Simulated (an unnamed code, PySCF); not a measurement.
Wanted: the gas-phase enthalpy of formation of [SiH3][SiH2][SiH2][SiH2][SiH2][SiH3] at 298 K. Reaction (SMILES): [SiH3][SiH2][SiH2][SiH2][SiH2][SiH3] + 4 [SiH4] (SiH4) → 5 [SiH3][SiH3]; bond separation energy.

Each molecule is optimised on its own at B3LYP-D3(BJ)/def2-TZVP (unnamed code), one conformer each, not searched for the lowest. Correlated levels leave the core frozen unless marked. UHF or UKS for open shells. No spin-orbit coupling. No relativistic terms. CBS marks a two-point X^-3 extrapolation of the correlation energy; Hartree-Fock from the larger set. [CCSD(T)-MP2]/basis is that difference in the basis named. Thermal terms are rigid-rotor harmonic-oscillator values from B3LYP-D3(BJ) frequencies (unnamed code or PySCF) at 298.15 K and 1 atm. 1 Eh = 627.5095 kcal/mol. PBE is always shown; the other two functionals were drawn at random. The atomisation route leaves out scalar relativity and anharmonic zero-point terms, the atoms' spin-orbit terms, and in the frozen-core level the core correlation. Atomic data: G2/97 table in ASE, which holds older values for B and Si.

Tabulated enthalpies of formation of the partners: [SiH3][SiH3] 19.1 kcal/mol, G2/97 table; [SiH4] (SiH4) 8.2 kcal/mol, G2/97 table. G2/97 and CRC values are older and not checked against later work.

```csv
level,computed ΔH of the reaction (kcal/mol),ΔHf by atomisation and measured atoms (kcal/mol)
PBE/def2-TZVPD (unnamed code),2.6,77.4
PBE0-D4/def2-TZVPD (unnamed code + dftd4),7.2,57.7
wB97X-V/def2-TZVPD (unnamed code),5.8,24.6
"RI-MP2/CBS(cc-pV(T+d)Z,cc-pV(Q+d)Z)+[CCSD(T)-MP2]/cc-pV(T+d)Z (unnamed code)",7.3,38.2
```

Q: Derive ΔHf from the reaction at each level, and compare how far the levels part by the two routes.

A: 
The partners sum to 62.7 kcal/mol (products minus other reactants), so ΔHf = (62.7 - ΔH):
- PBE/def2-TZVPD: 60.1
- PBE0-D4/def2-TZVPD: 55.5
- wB97X-V/def2-TZVPD: 56.9
- RI-MP2/CBS(cc-pV(T+d)Z,cc-pV(Q+d)Z)+[CCSD(T)-MP2]/cc-pV(T+d)Z: 55.4
All levels span 4.7 kcal/mol by the reaction and 52.8 by atomisation; without PBE they span 1.5 and 33.1. The target has no sound value in the tables used.
